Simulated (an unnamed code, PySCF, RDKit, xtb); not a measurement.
# CH3AlS: from the formula to a structure, part 2 of 2

Only the formula CH3AlS is given. Aim: find the structure of lowest free energy at 298.15 K, then its properties.

xtb, the unnamed code and PySCF; isolated molecules. The steps go on from the part before.

**12. Density, orbitals and dipole (PBE0/def2-TZVPD)**

The input, input.yaml:

```yaml
crystal:
  periodic: [false, false, false]
  atoms:
    - symbol: C
      position_ang: [-1.059694, -0.606731, 0.944989]
    - symbol: Al
      position_ang: [0.298262, 0.679450, 0.428296]
    - symbol: S
      position_ang: [1.704054, 2.010743, -0.106544]
    - symbol: H
      position_ang: [-2.044766, -0.283429, 0.603141]
    - symbol: H
      position_ang: [-1.091892, -0.715861, 2.030717]
    - symbol: H
      position_ang: [-0.848517, -1.584520, 0.507856]
basis:
  gaussian: {orbitals: def2-TZVPD}
output: {forces: true, orbitals: {seedname: orbitals}}
hamiltonian: {xc: {name: PBE0}}
```

Command:

```
dft run input.yaml --threads 2 --pin off --max-ram 4350MiB --events-out events.jsonl --progress --plain --runs-dir runs
```

The log of the run (excerpt; [...] marks lines left out):

```text
Warning: RAYON_NUM_THREADS=2 ignored (pool sized by the plan → 2); use --threads N
Functional definition: PBE0
  name "PBE0"
[...]
936 factors; their error is unknown
[...]
mean field -18511.84560928 eV, -680.2977783613 hartree, gradient 4.9e-5 eV, S^2 0.000000; 0 other end points of the search recorded, 0 dependent functions left out
[...]
reference -18511.84564694 eV, -680.2977797455 hartree; 19, 19 occupied and 134, 134 virtual orbitals, 936 factors
Total energy: -18511.84564694 eV, -680.2977797455 hartree
Atom 0 at    -1.059694    -0.606731     0.944989 Å, force     0.064212     0.060757    -0.024426 eV/Å
Atom 1 at     0.298262     0.679450     0.428296 Å, force     0.011655     0.011055    -0.004436 eV/Å
Atom 2 at     1.704054     2.010743    -0.106544 Å, force    -0.069420    -0.065697     0.026398 eV/Å
Atom 3 at    -2.044766    -0.283429     0.603141 Å, force    -0.021911     0.014026    -0.011494 eV/Å
Atom 4 at    -1.091892    -0.715861     2.030717 Å, force     0.004378     0.001997     0.028081 eV/Å
Atom 5 at    -0.848517    -1.584520     0.507856 Å, force     0.011086    -0.022138    -0.014123 eV/Å
Dipole moment:    -0.766060    -0.725474     0.291454 e Å
```

Wall time 2.5 s (2 threads of Arm Neoverse V1, shared host).

**13. Frequencies after a tight-binding relaxation (GFN2-xTB)**

The input, start.xyz:

```xyz
6
c029a
C     -1.059694    -0.606731     0.944989
Al     0.298262     0.679450     0.428296
S      1.704054     2.010743    -0.106544
H     -2.044766    -0.283429     0.603141
H     -1.091892    -0.715861     2.030717
H     -0.848517    -1.584520     0.507856
```

Command:

```
xtb start.xyz --gfn 2 --ohess tight
```

The log of the run (excerpt; [...] marks lines left out):

```text
* xtb version 6.7.1
[...]
          :  # basis functions                  27          :
[...]
          :  # electrons                        16          :
[...]
          :  Hamiltonian                  GFN2-xTB          :
[...]
          :  net charge                          0          :
          :  unpaired electrons                  0          :
[...]
   *** convergence criteria satisfied after 14 iterations ***
[...]
   *** GEOMETRY OPTIMIZATION CONVERGED AFTER 6 ITERATIONS ***
[...]
   *** convergence criteria satisfied after 3 iterations ***
[...]
         ::                     SUMMARY                     ::
         :::::::::::::::::::::::::::::::::::::::::::::::::::::
         :: total energy              -7.990364372523 Eh    ::
         :: gradient norm              0.000023267201 Eh/a0 ::
         :: HOMO-LUMO gap              2.428809692845 eV    ::
         ::.................................................::
         :: SCC energy                -8.072270351296 Eh    ::
         :: -> isotropic ES            0.030446236232 Eh    ::
         :: -> anisotropic ES          0.003484116395 Eh    ::
         :: -> anisotropic XC         -0.011424287321 Eh    ::
         :: -> dispersion             -0.002467777585 Eh    ::
         :: repulsion energy           0.081905978773 Eh    ::
         :: add. restraining           0.000000000000 Eh    ::
         :: total charge              -0.000000000000 e     ::
         :::::::::::::::::::::::::::::::::::::::::::::::::::::
[...]
         8        2.0000           -0.3552041              -9.6656 (HOMO)
         9                         -0.2659469              -7.2368 (LUMO)
[...]
     #   Z          covCN         q      C6AA      α(0)
     1   6          3.606    -0.208    25.262     7.263
     2  13          1.680     0.310   191.531    33.876
     3  16          0.844    -0.390   156.105    21.133
     4   1          0.924     0.096     1.823     2.112
     5   1          0.924     0.096     1.823     2.112
     6   1          0.924     0.096     1.823     2.112
[...]
          | TOTAL ENERGY               -7.990364372518 Eh   |
          | TOTAL ENTHALPY             -7.949281996103 Eh   |
          | TOTAL FREE ENERGY          -7.980955116200 Eh   |
          | GRADIENT NORM               0.000023269746 Eh/α |
[...]
```

**14. Electronic excitations (TD-B3LYP/def2-SVPD)**

An in-house driver calls PySCF's response routines at TD-B3LYP/def2-SVPD; it has no typed input.

The log of the run:

```text
coarse grid: 6200 points
cycle   1  E = -680.2063665784  dE =  1.161e-01  |g| = 5.230e-01  |ddm| = 2.933e+00
cycle   2  E = -679.7635106313  dE =  4.429e-01  |g| = 1.175e+00  |ddm| = 2.333e+00
cycle   3  E = -680.2924373634  dE = -5.289e-01  |g| = 2.208e-01  |ddm| = 1.732e+00
cycle   4  E = -680.3080789902  dE = -1.564e-02  |g| = 5.921e-02  |ddm| = 3.182e-01
cycle   5  E = -680.3090559315  dE = -9.769e-04  |g| = 1.050e-02  |ddm| = 6.682e-02
cycle   6  E = -680.3091012434  dE = -4.531e-05  |g| = 3.018e-03  |ddm| = 2.527e-02
cycle   7  E = -680.3091046732  dE = -3.430e-06  |g| = 1.512e-04  |ddm| = 4.466e-03
final grid: 50960 points
cycle   8  E = -680.3848789410  dE = -8.332e-06  |g| = 3.171e-03  |ddm| = 3.285e-02
cycle   9  E = -680.3848765483  dE =  2.393e-06  |g| = 4.294e-03  |ddm| = 8.322e-03
cycle  10  E = -680.3848815581  dE = -5.010e-06  |g| = 3.419e-04  |ddm| = 4.516e-03
cycle  11  E = -680.3848815960  dE = -3.798e-08  |g| = 1.441e-04  |ddm| = 6.613e-04
cycle  12  E = -680.3848816035  dE = -7.506e-09  |g| = 2.666e-05  |ddm| = 2.306e-04
cycle  13  E = -680.3848816038  dE = -2.686e-10  |g| = 4.798e-06  |ddm| = 6.905e-05
converged SCF energy = -680.3848816038

Static polarisability (au): isotropic 68.227, principal 56.556 56.557 91.568

Singlet excitations
state   eV       nm        f      main configurations
  1   3.9412    314.6   0.04361   H->L 0.98
  2   3.9412    314.6   0.04361   H-1->L 0.98
  3   4.3493    285.1   0.00000   H->L+1 0.29, H-1->L+2 0.29, H->L+2 0.20
  4   4.4554    278.3   0.00005   H-1->L+2 0.49, H->L+1 0.49
  5   4.4554    278.3   0.00005   H-1->L+1 0.49, H->L+2 0.49
  6   5.1962    238.6   0.00520   H-2->L 0.42, H->L+2 0.16, H-1->L+1 0.16
  7   6.0266    205.7   0.00283   H-2->L+1 0.98
  8   6.0266    205.7   0.00283   H-2->L+2 0.98

Triplet excitations (Tamm-Dancoff, eV): 3.5487 3.5487 3.7804
```

The roots found:

| excited state | energy (eV) | strength |
| --- | --- | --- |
| 1 | 3.941 | 0.0436 |
| 2 | 3.941 | 0.0436 |
| 3 | 4.349 | 0.0000 |
| 4 | 4.455 | 0.0001 |
| 5 | 4.455 | 0.0001 |
| 6 | 5.196 | 0.0052 |
| 7 | 6.027 | 0.0028 |
| 8 | 6.027 | 0.0028 |

**15. NMR shieldings (GIAO PBE0/pcSseg-1)**

An in-house driver calls PySCF's response routines at GIAO PBE0/pcSseg-1; it has no typed input.

The log of the run:

```text
coarse grid: 6200 points
cycle   1  E = -680.1200626312  dE =  1.251e-01  |g| = 4.961e-01  |ddm| = 2.293e+00
cycle   2  E = -679.7857344715  dE =  3.343e-01  |g| = 1.076e+00  |ddm| = 1.831e+00
cycle   3  E = -680.2039583353  dE = -4.182e-01  |g| = 1.737e-01  |ddm| = 1.382e+00
cycle   4  E = -680.2126774698  dE = -8.719e-03  |g| = 5.293e-02  |ddm| = 2.074e-01
cycle   5  E = -680.2134637904  dE = -7.863e-04  |g| = 7.215e-03  |ddm| = 4.556e-02
cycle   6  E = -680.2134848945  dE = -2.110e-05  |g| = 1.780e-03  |ddm| = 1.247e-02
cycle   7  E = -680.2134857949  dE = -9.004e-07  |g| = 2.183e-04  |ddm| = 2.221e-03
final grid: 50960 points
cycle   8  E = -680.2315914037  dE = -5.130e-06  |g| = 5.896e-03  |ddm| = 1.365e-02
cycle   9  E = -680.2315742042  dE =  1.720e-05  |g| = 9.254e-03  |ddm| = 1.399e-02
cycle  10  E = -680.2316005295  dE = -2.633e-05  |g| = 1.173e-03  |ddm| = 1.029e-02
cycle  11  E = -680.2316010355  dE = -5.061e-07  |g| = 1.069e-04  |ddm| = 1.409e-03
cycle  12  E = -680.2316010391  dE = -3.590e-09  |g| = 1.796e-05  |ddm| = 1.369e-04
cycle  13  E = -680.2316010392  dE = -1.010e-10  |g| = 4.319e-06  |ddm| = 2.105e-05
converged SCF energy = -680.2316010392

GIAO shielding tensors (ppm)
atom      isotropic    diamagn.    paramagn.     s11        s22        s33       span
  0 C      195.182     253.345     -58.163    190.472    190.473    204.602     14.130
  1 Al     306.340     799.791    -493.451     59.970     59.972    799.078    739.108
  2 S      618.271    1058.906    -440.635    402.463    402.474   1049.876    647.413
  3 H       31.421      29.670       1.751     26.738     28.423     39.101     12.363
  4 H       31.421      28.957       2.464     26.738     28.423     39.101     12.363
  5 H       31.421      30.344       1.077     26.738     28.424     39.101     12.363
```

Isotropic shieldings, averaged over atoms that the bond graph makes equivalent (absolute, not shifts):

| atoms | shielding (ppm) |
| --- | --- |
| C1 | 195.2 |
| Al2 | 306.3 |
| S3 | 618.3 |
| H4, H5, H6 | 31.42 |

**16. The cation at the same geometry (PBE0/def2-TZVPD)**

The input, input.yaml:

```yaml
crystal:
  periodic: [false, false, false]
  atoms:
    - {symbol: C, position_ang: [-1.059694, -0.606731, 0.944989]}
    - {symbol: Al, position_ang: [0.298262, 0.679450, 0.428296]}
    - {symbol: S, position_ang: [1.704054, 2.010743, -0.106544]}
    - {symbol: H, position_ang: [-2.044766, -0.283429, 0.603141]}
    - {symbol: H, position_ang: [-1.091892, -0.715861, 2.030717]}
    - {symbol: H, position_ang: [-0.848517, -1.584520, 0.507856]}
basis:
  gaussian: {orbitals: def2-TZVPD}
total_charge: 1
magnetization: {spin_polarized: true, initial_magnetization: 1}
hamiltonian: {xc: pbe0}
```

Command:

```
dft run input.yaml --threads 2 --pin off --max-ram 4350MiB --events-out events.jsonl --progress --plain --runs-dir runs
```

The log of the run:

```text
Warning: RAYON_NUM_THREADS=2 ignored (pool sized by the plan → 2); use --threads N
[... 2 set-up lines as earlier in the session ...]
  parameter a = 0.25
  parameter kappa = 0.804
  parameter beta = 0.06672455060314922
  exchange = (1 - a)*pbe_x(kappa = kappa, mu = beta*pi^2/3) + a*exact_x
  correlation = pbe_c(beta = beta)
936 factors; their error is unknown
mean field evaluation 1: about -18491.6059 eV, gradient 5.0e1 eV
mean field evaluation 2: about -18479.3797 eV, gradient 5.9e1 eV
mean field evaluation 4: about -18502.8134 eV, gradient 4.6e0 eV
mean field evaluation 8: about -18502.9357 eV, gradient 1.8e-1 eV
mean field evaluation 16: about -18502.9358 eV, gradient 5.8e-5 eV
mean field evaluation 32: about -18502.9358 eV, gradient 1.1e-4 eV
mean field evaluation 64: about -18502.9358 eV, gradient 2.2e-6 eV
mean field -18502.93578728 eV, -679.9703484421 hartree, gradient 3.0e-6 eV, S^2 0.754890; 4 other end points of the search recorded, 0 dependent functions left out
reference -18502.93581892 eV, -679.9703496051 hartree; 19, 18 occupied and 134, 135 virtual orbitals, 936 factors
Total energy: -18502.93581892 eV, -679.9703496051 hartree
```

Run time: 92 s. Hardware: 2 threads of Arm Neoverse V1, shared host.

Difference from the parent: 8.91 eV.

**17. The anion at the same geometry (PBE0/def2-TZVPD)**

The input, input.yaml:

```yaml
crystal:
  periodic: [false, false, false]
  atoms:
    - symbol: C
      position_ang: [-1.059694, -0.606731, 0.944989]
    - symbol: Al
      position_ang: [0.298262, 0.679450, 0.428296]
    - symbol: S
      position_ang: [1.704054, 2.010743, -0.106544]
    - symbol: H
      position_ang: [-2.044766, -0.283429, 0.603141]
    - symbol: H
      position_ang: [-1.091892, -0.715861, 2.030717]
    - symbol: H
      position_ang: [-0.848517, -1.584520, 0.507856]
basis:
  gaussian:
    orbitals: def2-TZVPD
total_charge: -1
magnetization:
  spin_polarized: true
  initial_magnetization: 1
hamiltonian:
  xc: {name: PBE0}
scf:
  lower_state_search: off
```

Command:

```
dft run input.yaml --threads 2 --pin off --max-ram 4350MiB --events-out events.jsonl --progress --plain --runs-dir runs
```

The log of the run (excerpt; [...] marks lines left out):

```text
Warning: RAYON_NUM_THREADS=2 ignored (pool sized by the plan → 2); use --threads N
[... 2 set-up lines as earlier in the session ...]
[...]
936 factors; their error is unknown
[...]
mean field -18512.05167124 eV, -680.3053509988 hartree, gradient 4.4e-6 eV, S^2 0.755605; 0 other end points of the search recorded, 0 dependent functions left out
reference -18512.05170366 eV, -680.3053521902 hartree; 20, 19 occupied and 133, 134 virtual orbitals, 936 factors
Total energy: -18512.05170366 eV, -680.3053521902 hartree
Checks for a lower state left out: stability, starts, cluster_reference, orbital_swaps, neighbouring_geometries, increment
```

Run time: 2.7 s. Hardware: 2 threads of Arm Neoverse V1, shared host.

Parent less the species with the added electron: 0.21 eV.

**18. The triplet at the same geometry (PBE0/def2-TZVPD)**

The input, input.yaml:

```yaml
basis:
  gaussian: {orbitals: def2-TZVPD}
crystal:
  periodic: [false, false, false]
  atoms:
    - {symbol: C, position_ang: [-1.059694, -0.606731, 0.944989]}
    - {symbol: Al, position_ang: [0.298262, 0.679450, 0.428296]}
    - {symbol: S, position_ang: [1.704054, 2.010743, -0.106544]}
    - {symbol: H, position_ang: [-2.044766, -0.283429, 0.603141]}
    - {symbol: H, position_ang: [-1.091892, -0.715861, 2.030717]}
    - {symbol: H, position_ang: [-0.848517, -1.584520, 0.507856]}
magnetization: {spin_polarized: true, initial_magnetization: 2}
hamiltonian: {xc: pbe0}
```

Command:

```
dft run input.yaml --threads 2 --pin off --max-ram 4350MiB --events-out events.jsonl --progress --plain --runs-dir runs
```

The log of the run (excerpt; [...] marks lines left out):

```text
Warning: RAYON_NUM_THREADS=2 ignored (pool sized by the plan → 2); use --threads N
[... 2 set-up lines as earlier in the session ...]
[...]
936 factors; their error is unknown
[...]
mean field -18508.16842737 eV, -680.1626444186 hartree, gradient 2.6e-6 eV, S^2 2.006319; 14 other end points of the search recorded, 0 dependent functions left out
reference -18508.16847682 eV, -680.1626462359 hartree; 20, 18 occupied and 133, 135 virtual orbitals, 936 factors
Total energy: -18508.16847682 eV, -680.1626462359 hartree
```

It took 1.8 min on 2 threads of Arm Neoverse V1, shared host.

It lies 3.68 eV above the singlet.

**19. Stability of the closed-shell solution (PBE0/def2-SVP)**

Edit start.xyz of step 13 so:

```diff
@@ -1,3 +1,3 @@
 6
-c029a
+
 C     -1.059694    -0.606731     0.944989
```

The input, calc.py:

```python
from pyscf import gto, dft

mol = gto.Mole()
mol.atom = 'start.xyz'
mol.basis = 'def2-svp'
mol.max_memory = 3100
mol.spin = 0
mol.verbose = 3
mol.build()

calc0 = dft.RKS(mol, xc='pbe0')
calc0 = calc0.density_fit(auxbasis='def2-universal-jkfit')
calc0.grids.level = 3
calc0.max_cycle = 100
calc0.kernel()
if not calc0.converged:
    calc0 = calc0.newton().run(calc0.mo_coeff, calc0.mo_occ)

e_final = calc0.e_tot
print(f'total energy: {e_final:.8f} hartree')
mo_i, mo_e, stable_i, stable_e = calc0.stability(internal=True, external=True, return_status=True)
print('stable: internal', stable_i, 'external', stable_e)
```

Command:

```
OMP_NUM_THREADS=2 python calc.py
```

The log of the run:

```text
converged SCF energy = -680.032204217288
total energy: -680.03220422 hartree
<class 'pyscf.df.df_jk.DFRKS'> wavefunction is stable in the internal stability analysis
<class 'pyscf.df.df_jk.DFRKS'> wavefunction is stable in the real -> complex stability analysis
<class 'pyscf.df.df_jk.DFRKS'> wavefunction is stable in the RHF/RKS -> UHF/UKS stability analysis
stable: internal True external True
```

**20. What came out**

What follows sums up all 2 parts.

| quantity | value |
| --- | --- |
| lowest structure found | [CH3][Al+][S-], singlet, C3v |
| next finalist | C[S][Al], singlet, 13.0 kcal/mol higher in G |
| share at equilibrium, among the finalists | 100.0 % |
| funnel | 31 starts, 18 minima at GFN2-xTB, 7 screening runs, 3 relaxed, 3 ranked |
| harmonic wavenumbers, lowest and highest (B3LYP-D4/def2-TZVP) | 142 and 3112 cm⁻¹ |
| rotational constants, same geometry | 5.338, 0.09533 cm⁻¹ |
| dipole moment (PBE0/def2-TZVPD) | 5.26 D |
| HOMO energy (PBE0/def2-TZVPD) | -6.82 eV |
| LUMO energy (PBE0/def2-TZVPD) | -1.51 eV |
| HOMO–LUMO gap (PBE0/def2-TZVPD) | 5.31 eV |
| lowest excitation (TD-B3LYP/def2-SVPD) | 3.94 eV (f = 0.044) |
| lowest triplet excitation, same level, Tamm-Dancoff | 3.55 eV |
| vertical ionisation energy | 8.91 eV |
| vertical electron affinity | 0.21 eV |
| vertical triplet less singlet | +3.68 eV |

**Reading.** The lowest structure found is `[CH3][Al+][S-]`. Among the finalists first place is clear (13.0 kcal/mol); structures outside the list aren't covered. GFN2-xTB, HF/STO-3G, r2SCAN-D4/def2-SVP, B3LYP-D4/def2-TZVP, HF/def2-TZVPP and MP2/def2-TZVPP already put its bonding pattern lowest among the structures in one piece. The search is not exhaustive (a finite list of starts, one conformer a finalist), so a lower isomer can't be ruled out. Patterns outside the rules of the enumeration were met only by chance. The lowest isomer need not be the one that is made and kept in a bottle, which depends on barriers.
